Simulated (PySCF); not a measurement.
Isomers C$_{3}$H$_{5}$NO:

A. Ethylisocyanate (CCN=C=O)
B. N-vinylformamide
C. SMILES COCC#N

Spectrum 1. 1H NMR (400 MHz, computed): δ 7.84 (q, J = 1.2 Hz, 1H), 7.27 (m, 1H), 5.74 (br, 1H), 4.58 (dd, J = 10.4, 1.5 Hz, 1H), 4.55 (d, J = 17.2 Hz, 1H). 13C{1H} NMR (computed): δ 157.1 (CH), 134.4 (CH), 96.5 (CH2).

Spectrum 2. 1H NMR (400 MHz, computed): δ 3.94 (s, 2H), 3.39 (s, 3H). 13C{1H} NMR (computed): δ 120.5 (C), 58.3 (CH3), 58.1 (CH2).

Spectrum 3. 1H NMR (400 MHz, computed): δ 3.20 (q, J = 7.9 Hz, 2H), 1.30 (t, J = 7.9 Hz, 3H). 13C{1H} NMR (computed): δ 123.8 (C), 38.2 (CH2), 20.1 (CH3).

Computational details: structure optimised with PBE0-D3(BJ)/def2-SVP, shieldings: GIAO PBE0/pcSseg-1, B3LYP/pcJ-1 coupling constants (spin–dipole term left out of most H,H and C,H couplings), in PySCF 2.14 (no relativistic terms, rapidly exchanging positions averaged, no solvent model, one computed conformer).

Chemical shifts δ = σref − σ; TMS for 1H (31.27 ppm) and 13C (184.41 ppm), all at this level. Multiplet labels drop J under 1 Hz and among equivalent protons, and merge close values. Unscaled 3J(H,H) run several per cent high. Vicinal couplings that depend on rotamer populations or ring flexing (ring, CH–CH, X–H and H–F types) are those of the one conformer. Acid and N–H amide carbonyl carbons lie up to 10 ppm further downfield in solution (hydrogen bonding). Shifts are as computed. Against solution values, carbons near 30 ppm lie about +2 ppm off and those near 130 ppm about +5 ppm. Of 1211 compounds with measured shifts, 218 miss one by over three times the rms of a fit or turn the order of signals round; such compounds aren't used in these exercises. OH and NH positions are gas-phase values without hydrogen bonding to other molecules.

Match each spectrum to its structure.

Results:

1–B, 2–C, 3–A.

- Spectrum 1 (B): 3 13C signals; δC 157.1 is an amide carbonyl carbon; δC 134.4 is an alkene carbon bearing nitrogen.
- Spectrum 2 (C): 3 13C signals; δC 120.5 is a nitrile carbon; δC 58.3 is a methyl carbon bonded to O.
- Spectrum 3 (A): 3 13C signals; δC 38.2 is an sp3 CH2 bonded to N; δC 20.1 is a methyl carbon.

Wall times with 10 atoms in the input: PBE0/pcSseg-1 NMR shielding (3 runs), 6.5 to 9.5 s each; B3LYP/pcJ-1 indirect spin-spin coupling (3 runs), 13 to 18 s each. They ran on one thread of Arm Neoverse V1 or Intel Xeon Platinum 8488C. This isn't a like-for-like benchmark. The hosts were shared with other jobs, which can slow a run.
